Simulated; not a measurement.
Rock-salt LiI, treated with r²SCAN+rVV10 (plane waves, PAW).

The input as run:

Input:
```yaml
crystal:
  lattice:
    - [0.0, 2.9211664187, 2.9211664187]
    - [2.9211664187, 0.0, 2.9211664187]
    - [2.9211664187, 2.9211664187, 0.0]
  atoms:
    - { symbol: Li, position: [0.0, 0.0, 0.0] }
    - { symbol: I, position: [0.5, 0.5, 0.5] }
basis:
  ecutwfc: 560
  ecutrho_ratio: 4
  xc_grid: 3
kpoints:
  mp_grid: { grid: [10, 10, 10] }
hamiltonian:
  xc: r2scan
  dispersion: rvv10
  pseudopotentials: { kind: paw }
scf:
  occupations: { method: fermi_dirac, width: 0.01 }
  convergence: { dr2_threshold: 0.0000000002 }
output:
  forces: true
  stress: true
  eigenvalues: true
```

Q: How many irreducible k-points, plane waves at Γ does the program set up, and what pressure does the run end with?

A: 47 irreducible k-points, 1459 plane waves at Γ; P = 1.61 GPa, so the cell is compressed on average and its volume would grow at this level.

From the output:

```
Crystal: 2 atoms, lattice volume = 49.854 Å³
Basis set: ecut = 560 eV, 1459 PW (Γ), exchange–correlation on 96×96×96 points (27 copies of the dense FFT grid, shifted against one another)
Bands: 14, of which v1, the nominal top of the filled ones, is band 10 counted from 1 (9 counted from 0)
Symmetry: 48 space group operations
Space group: Fm-3m (ITA 225), of the structure as read, at distance tolerance 3.7e-5 Å
k-points: 47 of 1000
Functional: x = r2scan, c = r2scan + rvv10(b = 11.95, C = 0.0093); τ floored in thin density (d = 2e-4 eV/Å³)
SCF iter   1: F=—  HF=-7733.670971 eV  |F-HF|=—  |Δ(HF+E_count)|=         —  Δρ=2.70e-3  dr2=2.88e-3  dr2_τ=7.32e-4
SCF iter   2: F=—  HF=-7733.691756 eV  |F-HF|=—  |Δ(HF+E_count)|=   2.08e-2  Δρ=1.14e-3  dr2=4.52e-4  dr2_τ=4.45e-5
  ...
SCF iter   5: F=—  HF=-7733.692523 eV  |F-HF|=—  |Δ(HF+E_count)|=   5.07e-6  Δρ=1.35e-5  dr2=3.68e-8  dr2_τ=6.85e-9
SCF iter   6: F=-7733.692523 eV  HF=-7733.692523 eV  |F-HF|=2.66e-10  |Δ(HF+E_count)|=   3.46e-8  Δρ=6.79e-7  dr2=1.04e-10  dr2_τ=1.98e-11
SCF 1 converged in 6 iterations: F = -7733.692523 eV  dr2 = 1.04e-10
SCF converged after 6 iterations
Free energy (F): -7733.692523 eV
Internal energy: -7733.692523 eV  (E = F + TS)
E sigma→0 (E₀):  -7733.692523 eV
Fermi energy:    7.237746 eV
--- Forces (eV/Å), atoms counted from 1 ---
  atom   1  Li    -0.00000000     0.00000000    -0.00000000
  atom   2  I      0.00000000    -0.00000000    -0.00000000
--- Stress (GPa, compression-positive) ---
        1.612847       0.000000       0.000000
        0.000000       1.612847      -0.000000
       -0.000000       0.000000       1.612847
  P = ⅓ Tr σ = 1.6128 GPa (16.128 kbar)
```

The cell is one volume of an energy–volume scan, off the minimum.

The PAW data were made under PBE.

Cost on a shared machine: about 8 core-seconds (a rough figure).
